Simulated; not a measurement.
**CH4BF: composite energy at a relaxed geometry**

Aim: a composite energy at a relaxed geometry, for CH4BF, run from a script. SMILES: CBF.

Program: the Python package of the program. The levels of theory stand in the script. These are calculated values, not measurements.

## (1) The structure

Bond lengths: C1–B2 1.518 Å, B2–F3 1.437 Å, C1–H4 1.062 Å, C1–H5 1.147 Å, C1–H6 1.148 Å, B2–H7 1.197 Å. Angles: C1–B2–F3 118.6°, C1–B2–H7 121.3°, F3–B2–H7 120.1°, B2–C1–H4 111.4°, B2–C1–H5 112.2°, B2–C1–H6 112.7°, H4–C1–H5 105.7°, H4–C1–H6 109.2°, H5–C1–H6 105.3°.

The script holds or builds the structure itself.

## (2) The script

run_composite.py reads:

```python
import itertools

import dft as az
from ase.data import atomic_numbers, covalent_radii
import numpy as np

BASIS = "def2-SVP"
XC = "b3lyp"
DISPERSION = "d4"

geometry_ang = [
    ("C", (-0.5456, 0.3194, -0.14)),
    ("B", (0.7086, -0.4432, 0.2487)),
    ("F", (1.3784, -1.2226, -0.756)),
    ("H", (-1.2892, -0.3314, -0.5297)),
    ("H", (-0.3453, 1.0899, -0.9652)),
    ("H", (-0.9887, 0.9183, 0.7334)),
    ("H", (1.143, -0.3983, 1.3631)),
]
molecule = az.Crystal.molecule()
for symbol, xyz in geometry_ang:
    molecule = molecule.atom(symbol, xyz)

calculation = molecule.calculation()
calculation = calculation.basis(gaussian=BASIS)
calculation = calculation.functional(XC, dispersion=DISPERSION)
symbols = [site.symbol for site in molecule.cartesian_sites]
start = np.array([site.position_ang for site in molecule.cartesian_sites], dtype=float)
summary = calculation.relax(force_tolerance=0.01).run(threads=1).report
end = np.array(summary["positions_ang"])
radius = [covalent_radii[atomic_numbers[s]] for s in symbols]
span = lambda where, i, j: np.linalg.norm(where[i] - where[j])
bonded = [(i, j) for i, j in itertools.combinations(range(len(symbols)), 2) if min(span(start, i, j), span(end, i, j)) < 1.2 * (radius[i] + radius[j])]
print("pair        before    after (A)")
for i, j in bonded:
    print(f"{symbols[i]}{i}-{symbols[j]}{j}".ljust(10), f"{span(start, i, j):8.4f} {span(end, i, j):8.4f}")

minimum = az.Crystal.molecule()
for symbol, place in zip(symbols, end):
    minimum = minimum.atom(symbol, place.tolist())
at_minimum = minimum.calculation()
level = lambda method, basis: at_minimum.basis(gaussian=basis).correlation(method).run(threads=1).report
small, large, cluster = level("mp2", "cc-pVDZ"), level("mp2", "cc-pVTZ"), level("ccsd_t", "cc-pVDZ")
corr = lambda each: (each["free_energy_ev"] - each["reference_energy_ev"]) / 27.211386246
mp2_limit = (27 * corr(large) - 8 * corr(small)) / 19
pieces = {"HF / cc-pVTZ": large["reference_energy_ev"] / 27.211386246, "MP2 correlation, DZ-TZ limit": mp2_limit, "CCSD(T) - MP2 / cc-pVDZ": corr(cluster) - corr(small)}
for name, value in pieces.items():
    print(f"{name:32s} {value:14.6f} Ha")
print(f"{'sum':32s} {sum(pieces.values()):14.6f} Ha")
print("T1 diagnostic", round(cluster["correlation"]["coupled_cluster"]["t1_diagnostic"], 4))
```

## (3) The calls as engine input

The package turns the script's settings into the engine's input (first run):

```yaml
crystal:
  periodic: [false, false, false]
  atoms:
    - { symbol: C, position_ang: [-0.5456, 0.3194, -0.14] }
    - { symbol: B, position_ang: [0.7086, -0.4432, 0.2487] }
    - { symbol: F, position_ang: [1.3784, -1.2226, -0.756] }
    - { symbol: H, position_ang: [-1.2892, -0.3314, -0.5297] }
    - { symbol: H, position_ang: [-0.3453, 1.0899, -0.9652] }
    - { symbol: H, position_ang: [-0.9887, 0.9183, 0.7334] }
    - { symbol: H, position_ang: [1.143, -0.3983, 1.3631] }
basis:
  gaussian:
    orbitals: def2-SVP
hamiltonian:
  xc: b3lyp
  dispersion: d4
relax:
  f_tol: 0.01
```

## (4) Launch

Launch:

```bash
python run_composite.py
```

Standard output:

```text
pair        before    after (A)
C0-B1        1.5184   1.5607
C0-H3        1.0622   1.1004
C0-H4        1.1466   1.1054
C0-H5        1.1480   1.1053
B1-F2        1.4372   1.3286
B1-H6        1.1969   1.2122
HF / cc-pVTZ                        -164.441948 Ha
MP2 correlation, DZ-TZ limit          -0.580103 Ha
CCSD(T) - MP2 / cc-pVDZ               -0.040551 Ha
sum                                 -165.062603 Ha
T1 diagnostic 0.0127
```

Run time: 43 s. Hardware: 1 thread of Arm Neoverse V1, shared host; peak memory 0.28 GiB.

## (5) Path of the relaxation of run 0

Step by step:

| step | E - E(step 1) (eV) | largest force component (eV/Å) |
| --- | --- | --- |
| 1 | 0.0000 | 3.0242 |
| 2 | -0.2807 | 1.4632 |
| 3 | -0.2610 | 1.0323 |
| 4 | -0.3362 | 0.2541 |
| 5 | -0.3372 | 0.3387 |
| 6 | -0.3441 | 0.0956 |
| 7 | -0.3457 | 0.0429 |
| 8 | -0.3505 | 0.0708 |
| 9 | -0.3510 | 0.0303 |
| 10 | -0.3542 | 0.0738 |
| 11 | -0.3304 | 0.5270 |
| 12 | -0.3575 | 0.0155 |
| 13 | -0.3572 | 0.2562 |
| 14 | -0.3581 | 0.0724 |
| 15 | -0.3588 | 0.0826 |
| 16 | -0.3596 | 0.0313 |
| 17 | -0.3599 | 0.0036 |
| 18 | -0.3600 | 0.0657 |
| 19 | -0.3601 | 0.0129 |
| 20 | -0.3602 | 0.0067 |
| 21 | -0.3602 | 0.0254 |
| 22 | -0.3602 | 0.0137 |
| 23 | -0.3602 | 0.0152 |
| 24 | -0.3602 | 0.0101 |
| 25 | -0.3602 | 0.0033 |

Step 1 is the start. Steps 3, 11, 13, 21 were tried and not accepted.

Before: Bond lengths: C1–B2 1.518 Å, B2–F3 1.437 Å, C1–H4 1.062 Å, C1–H5 1.147 Å, C1–H6 1.148 Å, B2–H7 1.197 Å. Angles: C1–B2–F3 118.6°, C1–B2–H7 121.3°, F3–B2–H7 120.1°, B2–C1–H4 111.4°, B2–C1–H5 112.2°, B2–C1–H6 112.7°, H4–C1–H5 105.7°, H4–C1–H6 109.2°, H5–C1–H6 105.3°.

After: Bond lengths: C1–B2 1.561 Å, B2–F3 1.329 Å, C1–H4 1.100 Å, C1–H5 1.105 Å, C1–H6 1.105 Å, B2–H7 1.212 Å. Angles: C1–B2–F3 120.8°, C1–B2–H7 123.2°, F3–B2–H7 116.0°, B2–C1–H4 114.1°, B2–C1–H5 109.5°, B2–C1–H6 109.6°, H4–C1–H5 109.0°, H4–C1–H6 109.1°, H5–C1–H6 105.2°.

Run 0 is this relaxation; the runs after it count from 1.

## (6) The engine's runs

One row for each of the 3 runs:

| run | basis | method | energy (eV) | iterations in all | CPU time (s) |
| --- | --- | --- | --- | --- | --- |
| 1 | cc-pVDZ | mp2 | -4484.4831 | 11 | 0.32 |
| 2 | cc-pVTZ | mp2 | -4489.1649 | 11 | 1.5 |
| 3 | cc-pVDZ | ccsd_t | -4485.5866 | 17 | 1.4 |

## (7) Outcome

```
        quantity           value
   T1 diagnostic          0.0127
composite energy  -165.062603 Ha
   runs compared               3
```

**Reading.** All 3 runs converged (11 to 17 cycles). A T1 diagnostic under about 0.02 supports a single-reference treatment, as here. Run 0: After 20 moves the largest shift is 0.673 Å, of atom 3 (F). Caveats:
- The sum leaves out core correlation, relativity, the Hartree-Fock basis error and zero-point energy; a DZ-TZ extrapolation is rough.
- b3lyp holds the VWN-RPA fit, as in Gaussian; the form of ORCA and Turbomole is b3lyp5.
- Inner cores stay frozen, so this is valence correlation.
